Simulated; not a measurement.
in.yaml

```yaml
crystal:
  periodic: [false, false, false]
  atoms:
    - {symbol: B, position_ang: [0.000000, 0.000000, 0.000000]}
    - {symbol: H, position_ang: [-0.044848, 2.479196, 2.445831]}
    - {symbol: H, position_ang: [-0.061368, -2.446217, 2.478461]}
    - {symbol: H, position_ang: [0.061368, 2.446217, -2.478461]}
    - {symbol: H, position_ang: [0.044848, -2.479196, -2.445831]}
basis:
  gaussian: {orbitals: aug-cc-pVDZ}
total_charge: 1
magnetization: {spin_polarized: false}
correlation: {method: mp2, electrons: all}
```

```sh
$ dft run in.yaml --threads 1 --pin off --events-out ev --progress --plain --max-ram 2393MiB
```

Question: What does the program do with this input?

Answer: Converged. The input was made wrong on purpose (coordinates in the wrong unit), so the run isn't a sound calculation of what was asked.
```
562 factors; integrals over basis functions are off by at most 7.2e-4 eV
mean field evaluation 1: about -701.7335 eV, gradient 3.4e0 eV
mean field evaluation 2: about -701.7335 eV, gradient 3.4e0 eV
mean field evaluation 4: about -701.9087 eV, gradient 4.5e-1 eV
mean field evaluation 8: about -701.9123 eV, gradient 2.6e-4 eV
mean field evaluation 16: about -702.0532 eV, gradient 6.8e-1 eV
mean field evaluation 32: about -702.2010 eV, gradient 3.3e-1 eV
mean field evaluation 64: about -701.5109 eV, gradient 1.2e-6 eV
mean field evaluation 96: about -701.9835 eV, gradient 3.5e-3 eV
mean field evaluation 128: about -702.0467 eV, gradient 8.9e-1 eV
mean field evaluation 160: about -701.9123 eV, gradient 1.3e-5 eV
mean field -702.21007448 eV, -25.8057442620 hartree, gradient 1.0e-6 eV, S^2 0.000000; 16 other end points of the search recorded, 0 dependent functions left out; unrestricted orbitals would lower it
unrestricted determinant -713.96204798 eV, -26.2376213222 hartree, S^2 2.0000
reference -702.21007448 eV, -25.8057442620 hartree; 4, 4 occupied and 55, 55 virtual orbitals, 562 factors
second order -10.45422382 eV of doubles, -0.00000000 eV of singles
WARN: the method's energy lies above the unrestricted determinant's, so it is not that of the lowest state
Total energy: -712.66429830 eV, -26.1899299013 hartree
```

Cost: the MP2/aug-cc-pVDZ run behind this (5 atoms in its input) took 0.84 s (wall time) on one thread of Arm Neoverse V1. The host was shared, and the program was a development build.
